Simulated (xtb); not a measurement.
# Si3H6 (cyclo-(SiH2)3) at GFN1-xTB

Aim: the energy change on altering one bond length of Si3H6 (cyclo-(SiH2)3) at GFN1-xTB, from 2 runs. 

Program for the calculation: xtb 6.7.1.

10 further runs of the same task are left out: 10 set aside as unsound or not needed.

### Step 1. Starting point

Si3H6: 9 atoms, total charge 0, spin state singlet. Geometry: relaxed at GFN2-xTB.

Bond lengths: Si1–Si4 2.342 Å, Si1–Si7 2.341 Å, Si4–Si7 2.341 Å, Si1–H2 1.466 Å, Si1–H3 1.466 Å, Si4–H5 1.466 Å, Si4–H6 1.466 Å, Si7–H8 1.466 Å, Si7–H9 1.466 Å. Some angles: Si1–Si4–Si7 60.0°, Si4–Si1–Si7 60.0°, Si1–Si7–Si4 60.0°, Si1–Si4–H5 121.5°, Si1–Si4–H6 121.7°, H5–Si4–Si7 121.6°, H6–Si4–Si7 121.7°, H2–Si1–Si4 121.7°, H2–Si1–Si7 121.4°, H3–Si1–Si4 121.7°.

### Step 2. Energy and gradient at GFN1-xTB

The input, mol.xyz:

```xyz
9
cyclo-(SiH2)3
Si    -1.13474000     0.09359000     0.72903000
H     -2.14430000    -0.94971000     0.93337000
H     -1.61069000     1.25282000     1.48897000
Si    -0.00950000     0.33488000    -1.31044000
H      0.25160000     1.65603000    -1.88991000
H     -0.28495000    -0.54523000    -2.45043000
Si     1.14348000    -0.42577000     0.58020000
H      2.16714000     0.39134000     1.23827000
H      1.62195000    -1.80795000     0.68095000
```

Command:

```
$ xtb mol.xyz --gfn 1 --chrg 0 --grad > mol.out
```

Output (excerpt; [...] marks lines left out):

```text
* xtb version 6.7.1
[...]
          :  # basis functions                  42          :
[...]
          :  # electrons                        18          :
[...]
          :  Hamiltonian                  GFN1-xTB          :
[...]
          :  net charge                          0          :
          :  unpaired electrons                  0          :
[...]
   *** convergence criteria satisfied after 8 iterations ***
[...]
         ::                     SUMMARY                     ::
         :::::::::::::::::::::::::::::::::::::::::::::::::::::
         :: total energy              -8.699964876491 Eh    ::
         :: gradient norm              0.007635497468 Eh/a0 ::
         :: HOMO-LUMO gap              2.421923979338 eV    ::
         ::.................................................::
         :: SCC energy                -8.776798285255 Eh    ::
         :: -> electrostatic           0.008182646938 Eh    ::
         :: repulsion energy           0.080045557844 Eh    ::
         :: dispersion energy         -0.003212149080 Eh    ::
         :: halogen bond corr.         0.000000000000 Eh    ::
         :: add. restraining           0.000000000000 Eh    ::
         :: total charge              -0.000000000000 e     ::
         :::::::::::::::::::::::::::::::::::::::::::::::::::::
[...]
         9        2.0000           -0.3936181             -10.7109 (HOMO)
        10                         -0.3046140              -8.2890 (LUMO)
[...]
     #   Z sym  total        # sym  WBO       # sym  WBO       # sym  WBO
 ---------------------------------------------------------------------------
     1  14 Si   4.103 --     7 Si   1.073     4 Si   1.073     3 H    0.887
                             2 H    0.887
     2   1 H    0.992 --     1 Si   0.887
     3   1 H    0.992 --     1 Si   0.887
     4  14 Si   4.103 --     7 Si   1.073     1 Si   1.073     6 H    0.887
                             5 H    0.887
     5   1 H    0.992 --     4 Si   0.887
     6   1 H    0.992 --     4 Si   0.887
     7  14 Si   4.103 --     1 Si   1.073     4 Si   1.073     8 H    0.887
                             9 H    0.887
     8   1 H    0.992 --     7 Si   0.887
     9   1 H    0.992 --     7 Si   0.887
 ---------------------------------------------------------------------------
[...]
          | TOTAL ENERGY               -8.699964876491 Eh   |
          | GRADIENT NORM               0.007635497468 Eh/α |
          | HOMO-LUMO GAP               2.421923979338 eV   |
           -------------------------------------------------
[...]
```

Standard error:

```text
normal termination of xtb
```

It took 0.042 s on 1 thread of Intel Xeon Platinum 8259CL at 2.50GHz (Skylake/Cascade Lake), shared host.

### Step 3. The distorted shape, same level

The input, start.xyz:

```xyz
9

Si    -0.997006     0.533673     1.299061
H     -2.006566    -0.509627     1.503401
H     -1.472956     1.692903     2.059001
Si     0.128234     0.774963    -0.740409
H      0.389334     2.096113    -1.319879
H     -0.284950    -0.545230    -2.450430
Si     1.281214     0.014313     1.150231
H      2.304874     0.831423     1.808301
H      1.759684    -1.367867     1.250981
```

Command:

```
$ xtb start.xyz --grad --json --gfn 1 -P 1 | tee run.log
```

Output (excerpt; [...] marks lines left out):

```text
* xtb version 6.7.1
[...]
          :  # basis functions                  42          :
[...]
          :  # electrons                        18          :
[...]
          :  Hamiltonian                  GFN1-xTB          :
[...]
          :  net charge                          0          :
          :  unpaired electrons                  0          :
[...]
   *** convergence criteria satisfied after 9 iterations ***
[...]
         ::                     SUMMARY                     ::
         :::::::::::::::::::::::::::::::::::::::::::::::::::::
         :: total energy              -8.639732465365 Eh    ::
         :: gradient norm              0.075321601145 Eh/a0 ::
         :: HOMO-LUMO gap              2.089799098851 eV    ::
         ::.................................................::
         :: SCC energy                -8.707629467280 Eh    ::
         :: -> electrostatic           0.009504770513 Eh    ::
         :: repulsion energy           0.071487523354 Eh    ::
         :: dispersion energy         -0.003590521439 Eh    ::
         :: halogen bond corr.         0.000000000000 Eh    ::
         :: add. restraining           0.000000000000 Eh    ::
         :: total charge              -0.000000000000 e     ::
         :::::::::::::::::::::::::::::::::::::::::::::::::::::
[...]
         9        2.0000           -0.3915840             -10.6555 (HOMO)
        10                         -0.3147853              -8.5657 (LUMO)
[...]
          | TOTAL ENERGY               -8.639732465365 Eh   |
          | GRADIENT NORM               0.075321601145 Eh/α |
          | HOMO-LUMO GAP               2.089799098851 eV   |
           -------------------------------------------------
[...]
```

Standard error:

```text
normal termination of xtb
```

It took 0.042 s on 1 thread of Intel Xeon Platinum 8259CL at 2.50GHz (Skylake/Cascade Lake), shared host.

### Step 4. Summary of results

At GFN1-xTB:

| quantity | value |
| --- | --- |
| first shape: total energy | -8.69996 Eh |
| first shape: dipole moment | 0.02 D |
| first shape: HOMO energy | -10.71 eV |
| first shape: LUMO energy | -8.29 eV |
| first shape: HOMO–LUMO gap | 2.42 eV |
| first shape: dispersion energy | -8.43 kJ/mol |
| first shape: largest force on an atom | 0.150 eV/Å |
| distorted shape: total energy | -8.63973 Eh |
| distorted shape: dipole moment | 2.23 D |
| distorted shape: HOMO energy | -10.66 eV |
| distorted shape: LUMO energy | -8.57 eV |
| distorted shape: HOMO–LUMO gap | 2.09 eV |
| distorted shape: dispersion energy | -9.43 kJ/mol |
| distorted shape: largest force on an atom | 2.788 eV/Å |
| energy change with the Si4–H6 bond stretched from 1.466 to 2.200 Å | 1.639 eV |

With the Si4–H6 bond stretched from 1.466 to 2.200 Å the energy rises by 1.64 eV (38 kcal/mol). The first shape isn't relaxed at this level, so the change isn't measured from a minimum. Mulliken charges (distorted shape) run from -0.13 on H6 to +0.15 on Si4.
